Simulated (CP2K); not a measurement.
# PM6 run of CH4FSi (SMILES [CH2][SiH2]F)

Aim: the vertical doublet–quartet gap of CH4FSi at PM6, from 2 runs. 

The calculation is run with CP2K 2026.2.

2 further runs of the same task are left out: 1 that didn't finish, 1 set aside as unsound or not needed.

## 1. Starting point

CH4FSi: 7 atoms, total charge 0, spin state doublet. As SMILES, `[CH2][SiH2]F`. Geometry: relaxed at PBE0-D4/def2-TZVP. This is one conformer, not always the lowest.

Bond lengths: C1–Si2 1.828 Å, Si2–F3 1.601 Å, C1–H4 1.085 Å, C1–H5 1.086 Å, Si2–H6 1.486 Å, Si2–H7 1.486 Å. Angles: C1–Si2–F3 109.0°, C1–Si2–H6 111.6°, C1–Si2–H7 111.7°, F3–Si2–H6 107.8°, F3–Si2–H7 107.6°, Si2–C1–H4 122.6°, Si2–C1–H5 122.3°, H6–Si2–H7 109.0°, H4–C1–H5 115.1°.

## 2. The energy at PM6

Input file molecule.xyz:

```xyz
7

C     -0.871900     0.281100    -0.615800
Si     0.588600    -0.157300     0.392500
F      0.652600    -1.749500     0.550500
H     -1.536000    -0.466000    -1.038500
H     -1.136000     1.310700    -0.837900
H      0.509900     0.430600     1.755300
H      1.854000     0.282500    -0.251700
```

Input file gas.inp:

```
&FORCE_EVAL
  METHOD Quickstep
  &DFT
    CHARGE 0
    MULTIPLICITY 2
    UNRESTRICTED_KOHN_SHAM T
    ! Quickstep
    &QS
      METHOD PM6
      EPS_DEFAULT 1.0E-10
      &SE
        &COULOMB
          CUTOFF [angstrom] 50
          RC_RANGE [angstrom] 0
        &END
        &EXCHANGE
          CUTOFF [angstrom] 50
          RC_RANGE [angstrom] 0
        &END
      &END
    &END
    ! isolated system
    &POISSON
      PERIODIC NONE
      POISSON_SOLVER ANALYTIC
    &END
    &SCF
      SCF_GUESS ATOMIC
      EPS_SCF 1.0E-06
      MAX_SCF 80
      ADDED_MOS 4
      &DIAGONALIZATION
        ALGORITHM STANDARD
      &END
      &MIXING
        METHOD DIRECT_P_MIXING
        ALPHA 0.4
      &END
    &END
    ! extra output
    &PRINT
      &MOMENTS
        PERIODIC F
        REFERENCE COM
        MAX_MOMENT 1
      &END
      &MO ON
        ENERGIES T
        OCCUPATION_NUMBERS T
        NDIGITS 6
        &EACH
          QS_SCF 0
        &END
        ADD_LAST NUMERIC
      &END
      &HIRSHFELD OFF
      &END
    &END
  &END
  &SUBSYS
    &CELL
      ABC [angstrom] 13.4 13.1 12.8
      PERIODIC NONE
    &END
    &TOPOLOGY
      COORD_FILE_NAME molecule.xyz
      COORD_FILE_FORMAT XYZ
      &CENTER_COORDINATES
      &END
    &END
  &END
&END
&GLOBAL
  PROJECT_NAME gas
  RUN_TYPE ENERGY
  PRINT_LEVEL MEDIUM
&END
```

The run is started by

```sh
OMP_NUM_THREADS=1 cp2k.psmp -i gas.inp > gas.out 2>&1
```

The program printed:

```text
CP2K| version string:                                       CP2K version 2026.2
[...]
 GLOBAL| Method name                                                        CP2K
[...]
 GLOBAL| Run type                                                         ENERGY
[...]
                             - Atoms:                                          7
[...]
                             - Spherical basis functions:                     21
[...]
 Number of electrons:                                                         10
[...]
     1 P_Mix/Diag. 0.40E+00    0.0     0.40967910       -22.6014383213 -2.26E+01
[...]
    15 DIIS/Diag.  0.14E-06    0.0     0.00000018       -26.5218817550 -4.12E-12
  *** SCF run converged in    15 steps ***
  Core-core repulsion energy [eV]:                            767.51191199775678
  Core Hamiltonian energy [eV]:                             -1189.64948136317753
  Two-electron integral energy [eV]:                         -599.11907133414400
  Electronic energy [eV]:                                   -1489.20901703024970
  Total energy [eV]:                                         -721.69710503249280
  Atomic reference energy [eV]:                               718.74256295691862
  Heat of formation [kcal/mol]:                               -68.13336425333227
[...]
 SE_DIPOLE| Moment [Debye]          0.57436095      -1.59629099       0.50348439
 SE_DIPOLE| Derivative [a.u.]       0.00000000       0.00000000       0.00000000
 ENERGY| Total FORCE_EVAL ( QS ) energy [hartree]            -26.521881754962916
[...]
```

It took 0.3 s on 1 thread of Arm Neoverse V1, shared host.

## 3. The quartet

molecule.xyz is that of step 2.

Input file job.inp:

```
&global
   project_name job
   run_type ENERGY
   print_level MEDIUM
&end global
&force_eval
   method Quickstep
   &dft
      multiplicity 4
      uks T
      &qs
         method PM6
         eps_default 1.0E-10
         &se
            &coulomb
               cutoff [angstrom] 50
               rc_range [angstrom] 0
            &end coulomb
            &exchange
               cutoff [angstrom] 50
               rc_range [angstrom] 0
            &end exchange
         &end se
      &end qs
      &poisson
         periodic NONE
         poisson_solver ANALYTIC
      &end poisson
      &scf
         scf_guess ATOMIC
         eps_scf 1.0E-06
         max_scf 40
         &ot
            minimizer CG
            preconditioner FULL_SINGLE_INVERSE
         &end ot
         &outer_scf
            eps_scf 1.0E-06
            max_scf 10
         &end outer_scf
      &end scf
      &print
         &moments
            periodic F
            reference COM
            max_moment 1
         &end moments
         &mo_cubes
            nlumo 3
            nhomo -1
            write_cube F
         &end mo_cubes
         &hirshfeld OFF
         &end hirshfeld
      &end print
   &end dft
   &subsys
      &cell
         abc 13.4 13.1 12.8
         periodic NONE
      &end cell
      &topology
         coord_file_name molecule.xyz
         coord_file_format XYZ
         &center_coordinates
         &end center_coordinates
      &end topology
   &end subsys
&end force_eval
```

The run is started by

```sh
OMP_NUM_THREADS=1 cp2k.psmp -i job.inp > job.out 2>&1
```

The program printed:

```text
CP2K| version string:                                       CP2K version 2026.2
[...]
 GLOBAL| Method name                                                        CP2K
[...]
 GLOBAL| Run type                                                         ENERGY
[...]
                             - Atoms:                                          7
[...]
                             - Spherical basis functions:                     21
[...]
 Number of electrons:                                                         11
[...]
     1 OT CG       0.80E-01    0.0     0.21072903       -23.0531996952 -2.31E+01
[...]
     9 OT CG       0.38E+00    0.0     0.00000092       -26.3258918066 -1.06E-10
  *** SCF run converged in     9 steps ***
  Core-core repulsion energy [eV]:                            767.51191199775678
  Core Hamiltonian energy [eV]:                             -1189.55958366917548
  Two-electron integral energy [eV]:                         -588.63255128690787
  Electronic energy [eV]:                                   -1483.87585931262925
  Total energy [eV]:                                         -716.36394731487269
  Atomic reference energy [eV]:                               718.74256295691862
  Heat of formation [kcal/mol]:                                54.85218413303092
[...]
 SE_DIPOLE| Moment [Debye]         -0.33441072      -2.04891623      -0.07873720
 SE_DIPOLE| Derivative [a.u.]       0.00000000       0.00000000       0.00000000
 *** WARNING in qs_scf_post_se.F:140 :: Printing of MO cube files not ***
 *** implemented for Semi-Empirical method.                           ***
 ENERGY| Total FORCE_EVAL ( QS ) energy [hartree]            -26.325891806574635
[...]
```

Run time: 2 s. Hardware: 1 thread of Arm Neoverse V1, shared host.

## 4. Summary of results

Level: PM6.

| quantity | value |
| --- | --- |
| doublet: total energy | -26.52188 Eh |
| doublet: dipole moment | 1.77 D |
| doublet: HOMO energy (highest over α and β) | -10.12 eV |
| doublet: LUMO energy (lowest over α and β) | -0.70 eV |
| doublet: heat of formation | -68.1 kcal/mol |
| quartet: total energy | -26.32589 Eh |
| quartet: dipole moment | 2.08 D |
| quartet: heat of formation | 54.9 kcal/mol |
| vertical energy of the quartet above the doublet | 5.333 eV |

In words: At this shape the quartet lies 5.33 eV (515 kJ/mol) above the doublet.
